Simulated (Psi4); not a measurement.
**AlHOF (SMILES [O][AlH][F]): UMP3/def2-TZVPP**

Aim: the energy change on altering one bond length of AlHOF at UMP3/def2-TZVPP, from 2 runs. 

Program for the calculation: Psi4 1.11.

### Step 1. The molecule

The species is AlHOF (4 atoms), meant as a doublet with charge 0. As SMILES, `[O][AlH][F]`. Geometry: relaxed at PBE0-D4/def2-TZVP.

Bond lengths: O1–Al2 1.731 Å, Al2–F3 1.641 Å, Al2–H4 1.564 Å. Angles: O1–Al2–F3 117.5°, O1–Al2–H4 119.2°, F3–Al2–H4 123.3°.

### Step 2. The energy at UMP3/def2-TZVPP

Input file calc.py:

```python
import psi4

psi4.set_memory('1600 MB')
psi4.set_num_threads(1)
psi4.set_output_file('run.log', False)

mol = psi4.geometry("""
0 2
O     -0.24245186    -2.00613325     2.45551013
Al     0.07218754     0.04932185    -0.06991987
F     -2.12877648    -0.01946418    -2.25293149
H      2.40392060     1.86251407    -0.17083124
units bohr
symmetry c1
no_reorient
no_com
""")

psi4.set_options({
    'basis': 'def2-TZVPP',
    'reference': 'uhf',
    'puream': True,
    'e_convergence': 1e-09,
    'd_convergence': 1e-08,
    'scf_type': 'pk',
    'num_frozen_docc': 7,
    'maxiter': 200,
    'mp_type': 'conv',
})

energy_value, wavefunction = psi4.energy('mp3', return_wfn=True)
print(f'mp3 energy: {energy_value:.10f} Eh')
```

On the command line:

```bash
$ python calc.py
```

run.log:

```text
[...]
  Running in c1 symmetry.
[...]
  Nuclear repulsion =   90.317277353581517
[...]
  Multiplicity = 2
[...]
  Nalpha       = 16
  Nbeta        = 15
[...]
    Number of basis functions: 118
[...]
   @UHF iter   1:  -416.48489893561498   -1.01127e+00   6.78519e-03 DIIS/ADIIS
[...]
   @UHF iter  21:  -416.96199803405642   -1.00613e-11   5.00306e-09 DIIS
[...]
   @S^2 Observed:                7.575098682E-01
[...]
    Orbital Energies [Eh]
    ---------------------
    Alpha Occupied:
       1A    -58.511392     2A    -26.269735     3A    -20.612617
       4A     -4.925874     5A     -3.242655     6A     -3.241132
       7A     -3.239803     8A     -1.556146     9A     -1.339170
      10A     -0.697720    11A     -0.655868    12A     -0.640012
      13A     -0.635100    14A     -0.599672    15A     -0.550434
      16A     -0.498032
    Alpha Virtual:
      17A      0.062456    18A      0.087241    19A      0.124546
      20A      0.166082    21A      0.240675    22A      0.271619
      23A      0.296154    24A      0.320338    25A      0.330609
[...]
  @UHF Final Energy:  -416.96199803405642
   => Energetics <=
    Nuclear Repulsion Energy =             90.3172773535815168
    One-Electron Energy =                -761.0696430454177062
    Two-Electron Energy =                 253.7903676577797683
    Total Energy =                       -416.9619980340564211
  UHF NO Occupations:
  HONO-2 :   14  A 1.9987241
  HONO-1 :   15  A 1.9981463
[...]
 Multipole Moments:
 ------------------------------------------------------------------------------------
     Multipole            Electronic (a.u.)      Nuclear  (a.u.)        Total (a.u.)
 ------------------------------------------------------------------------------------
 L = 1.  Multiply by 2.5417464519 to convert [e a0] to [Debye]
 Dipole X            :         18.1813163          -17.7562446            0.4250717
 Dipole Y            :         14.1120336          -13.7205455            0.3914881
 Dipole Z            :          1.6089309           -1.7120919           -0.1031610
 Magnitude           :                                                    0.5870188
[...]
	SCS-MP2 Total Energy (a.u.)        :  -417.46728377685446
	SOS-MP2 Total Energy (a.u.)        :  -417.46434979842098
[...]
	SOS-PI-MP2 Total Energy (a.u.)     :  -417.50299224183362
[...]
	MP2 Total Energy (a.u.)            :  -417.47315173372141
[...]
	SCS-MP3 Total Energy (a.u.)        :  -417.47021677488948
[...]
	MP3 Total Energy (a.u.)            :  -417.48488372586155
[...]
```

The script printed:

```text
mp3 energy: -417.4848837259 Eh
```

Wall time 33 s (1 thread of Intel Xeon 6975P-C (Granite Rapids), shared host); peak memory 1.5 GiB.

### Step 3. The distorted shape

Input file input.inp:

```
memory 1600 mb

molecule {
  0 2
  O
  Al 1 1.731121
  F 2 2.4613 1 117.47057
  H 2 1.56397 1 119.19067 3 179.99568
  symmetry c1
}

set {
  basis def2-TZVPP
  reference uhf
  puream true
  e_convergence 1e-09
  d_convergence 1e-08
  scf_type pk
  num_frozen_docc 7
  maxiter 200
  mp_type conv
}

e_tot, wfn = energy("mp3", return_wfn=True)
print_variables()
```

On the command line:

```bash
$ psi4 -i input.inp -o input.out -n 1
```

input.out:

```text
[...]
  Running in c1 symmetry.
[...]
  Nuclear repulsion =   74.741307278502859
[...]
  Multiplicity = 2
[...]
  Nalpha       = 16
  Nbeta        = 15
[...]
    Number of basis functions: 118
[...]
   @UHF iter   1:  -416.30248267300976   -1.14358e+00   7.17727e-03 DIIS/ADIIS
[...]
   @UHF iter  24:  -416.82921667981270   -1.37561e-11   8.46603e-09 DIIS
[...]
   @S^2 Observed:                7.584555148E-01
[...]
    Orbital Energies [Eh]
    ---------------------
    Alpha Occupied:
       1A    -58.609220     2A    -26.164917     3A    -20.658052
       4A     -5.014868     5A     -3.331474     6A     -3.328741
       7A     -3.328245     8A     -1.400387     9A     -1.381597
      10A     -0.690090    11A     -0.654156    12A     -0.591900
      13A     -0.556737    14A     -0.507276    15A     -0.507231
      16A     -0.494547
    Alpha Virtual:
      17A      0.012012    18A      0.018583    19A      0.088812
      20A      0.145061    21A      0.209473    22A      0.238227
      23A      0.262140    24A      0.269917    25A      0.278495
[...]
  @UHF Final Energy:  -416.82921667981270
   => Energetics <=
    Nuclear Repulsion Energy =             74.7413072785028589
    One-Electron Energy =                -729.6992190044800282
    Two-Electron Energy =                 238.1286950461644665
    Total Energy =                       -416.8292166798127028
  UHF NO Occupations:
  HONO-2 :   14  A 1.9985957
  HONO-1 :   15  A 1.9981206
[...]
 Multipole Moments:
 ------------------------------------------------------------------------------------
     Multipole            Electronic (a.u.)      Nuclear  (a.u.)        Total (a.u.)
 ------------------------------------------------------------------------------------
 L = 1.  Multiply by 2.5417464519 to convert [e a0] to [Debye]
 Dipole X            :         -0.0001658            0.0000980           -0.0000678
 Dipole Y            :         -0.8017296            2.7487115            1.9469820
 Dipole Z            :          0.0593014           -0.4431752           -0.3838737
 Magnitude           :                                                    1.9844641
[...]
	SCS-MP2 Total Energy (a.u.)        :  -417.35050923094587
	SOS-MP2 Total Energy (a.u.)        :  -417.34743741517548
[...]
	SOS-PI-MP2 Total Energy (a.u.)     :  -417.38730054866488
[...]
	MP2 Total Energy (a.u.)            :  -417.35665286248673
[...]
	SCS-MP3 Total Energy (a.u.)        :  -417.35133336016270
[...]
	MP3 Total Energy (a.u.)            :  -417.35994937935413
[...]
```

Run time: 32 s. Hardware: 1 thread of Intel Xeon 6975P-C (Granite Rapids), shared host; peak memory 1.5 GiB.

### Step 4. Results

Level: UMP3/def2-TZVPP, 7 core orbitals frozen.

| quantity | value |
| --- | --- |
| first shape: total energy | -417.48488 Eh |
| first shape: HOMO energy (Hartree–Fock orbitals) (highest over α and β) | -13.38 eV |
| first shape: LUMO energy (Hartree–Fock orbitals) (lowest over α and β) | 1.38 eV |
| first shape: correlation energy (7 core orbitals frozen) | -522.9 mEh |
| first shape: ⟨S²⟩ of the reference determinant | 0.758 |
| distorted shape: total energy | -417.35995 Eh |
| distorted shape: HOMO energy (Hartree–Fock orbitals) (highest over α and β) | -13.29 eV |
| distorted shape: LUMO energy (Hartree–Fock orbitals) (lowest over α and β) | -0.19 eV |
| distorted shape: correlation energy (7 core orbitals frozen) | -530.7 mEh |
| distorted shape: ⟨S²⟩ of the reference determinant | 0.758 |
| energy change with the Al2–F3 bond stretched from 1.641 to 2.461 Å | 3.400 eV |

**Reading.** With the Al2–F3 bond stretched from 1.641 to 2.461 Å the energy rises by 3.40 eV (78 kcal/mol). The first shape isn't relaxed at this level, so the change isn't measured from a minimum.
